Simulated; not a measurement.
hcp Y, treated with PBEsol (plane waves, PAW).

Numerical settings: plane-wave cutoff 520 eV, 24×24×12 k mesh (along the axes of the cell as run), Fermi–Dirac smearing of 0.027 eV, scalar-relativistic PAW data made under PBE.

Computed at the level's own relaxed cell.

Hill averages of the elastic tensor: K = 42.5 GPa, G = 27.1 GPa. Volume 31.330 Å³/atom, mean atomic mass 88.906 u.

### Question
Work out the density, the sound velocities of a polycrystal and the elastic Debye temperature, and Pugh's ratio at this level.

### Answer
ρ = 1.66054 × 88.906/31.330 = 4.712 g/cm³. v_l = √[(K + 4G/3)/ρ] = 4.085 km/s and v_t = √(G/ρ) = 2.398 km/s. The mean follows from 3/v_m³ = 1/v_l³ + 2/v_t³: v_m = 2.658 km/s. Θ_D = (ħ/k_B) v_m (6π²/V)^(1/3) = 76.38 K Å s/km × 2.658 × 1.2364 Å⁻¹ = 251 K, counting all atoms of the cell. K/G = 1.57, to be set beside Pugh's rough bound of 1.75 between brittle and ductile metals.
